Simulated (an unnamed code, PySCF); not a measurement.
Gas-phase reaction (SMILES): C=CCCCCC + 5 C (CH4) → C=C (C2H4) [ethene] + 5 CC (C2H6) [ethane]; bond separation energy.

Each molecule is optimised on its own at B3LYP-D3(BJ)/def2-TZVP (unnamed code), one conformer each, not searched for the lowest. Cores are frozen in the correlated levels unless marked. No spin-orbit coupling. No relativistic terms. Basis-set limits of correlation are two-point, X^-3; Hartree-Fock from the larger set. [CCSD(T)-MP2]/basis is that difference in the basis named. Thermal terms are rigid-rotor harmonic-oscillator values from B3LYP-D3(BJ) frequencies (unnamed code or PySCF) at 298.15 K and 1 atm. 1 Eh = 627.5095 kcal/mol.

| species | E, RI-MP2/CBS(cc-pVTZ,cc-pVQZ)+[CCSD(T)-MP2]/cc-pVTZ (unnamed code) (Eh) | E, wB97M-V/def2-TZVPD (unnamed code) (Eh) | H - E (Eh) |
|---|---|---|---|
| C=CCCCCC | -274.78538 | -275.09214 | 0.20369 |
| C (CH4) | -40.46125 | -40.49098 | 0.04840 |
| C=C (C2H4) | -78.47961 | -78.56640 | 0.05494 |
| CC (C2H6) | -79.71807 | -79.79204 | 0.07887 |

Work out ΔE and ΔH at 298.15 K at the first level, then ΔH at the second.


1. ΔE = [(-78.47961) + 5×(-79.71807)] - [(-274.78538) + 5×(-40.46125)] = 0.02167 Eh = 13.6 kcal/mol at RI-MP2/CBS(cc-pVTZ,cc-pVQZ)+[CCSD(T)-MP2]/cc-pVTZ.
2. The terms H - E add up to 0.00360 Eh, so ΔH = (0.02167 + (0.00360))×627.5095 = 15.9 kcal/mol.
3. At wB97M-V/def2-TZVPD the same steps give ΔE = 12.8 and ΔH = 15.1 kcal/mol, a shift of -0.8 from the first level.
4. Tabulated enthalpies of formation (C=CCCCCC -14.9 kcal/mol, CRC Handbook; C (CH4) -17.8 kcal/mol, ATcT 1.112; C=C (C2H4) 12.6 kcal/mol, ATcT 1.112; CC (C2H6) -20.0 kcal/mol, ATcT 1.112) give ΔH = 16.5, so the errors are -0.6 and -1.4 kcal/mol; the tables hold anharmonic motion, scalar relativity, and any other conformers, which both levels lack, and core correlation, which the frozen-core level lacks. G2/97 and CRC values are older and not checked against later work.
